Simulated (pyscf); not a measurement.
Structures and frequencies: ωB97X-D3(BJ)/def2-SVP in PySCF. Correlated levels are frozen-core, on RHF or UHF. ΔMP2 is the change of the MP2 total energy from the triple- to the quadruple-zeta basis.

**Question.** Estimate by transition-state theory (the high-pressure limit) the rate constant of H₃Si–AlH–AsH₂ → HAl=AsH + SiH₄ (singlet surface; As–H, Al–Si broken, H–Si formed) at 1200 K, with CCSD(T)/def2-TZVPP + ΔMP2(QZVPP) energies (ideal gas, 1 atm, RRHO with modes under 100 cm⁻¹ raised to 100, one conformer, R ln 2 for chiral ones without a mode under 150 cm⁻¹; no tunnelling).

**Answer.** The electronic barrier is 44.7 kcal/mol and the thermal terms add +4.2, so ΔG‡ = 48.9 kcal/mol. With k_BT/h = 2.50e+13 s⁻¹ and RT = 2.385 kcal/mol, k = 3.1e+04 s⁻¹, a half-life of 2.2e-05 s through this channel alone. Wigner's tunnelling factor for 1009i cm⁻¹ would be 1.06. A shift of 1 kcal/mol in the barrier changes k by a factor 1.5. On the product side the descent ends in a complex (not fully relaxed), 5.9 kcal/mol under the separated species and 22.6 kcal/mol under the saddle at ωB97X-D3(BJ)/def2-TZVP. At the saddle there is also a short Al–H contact that neither side keeps. At ωB97X-D3(BJ)/def2-TZVP the barrier from the zero used here is 50.7 kcal/mol. HAl=AsH lies 6.8 kcal/mol over its isomer Al–AsH₂ [singlet] (electronic energy, ωB97M-D3(BJ)/def2-TZVP). One saddle was located; it need not be the lowest between these sides. The CCSD(T) − MP2 part came from the unnamed code, without density fitting, on the same reference. The frozen core leaves the outer d or s,p core shells of the metals and heavy elements correlated in the MP2 and CC values, and def2-TZVPP describes them poorly, which can shift differences by a few kcal/mol. Elements up to Kr have no core potential and no relativistic terms here.
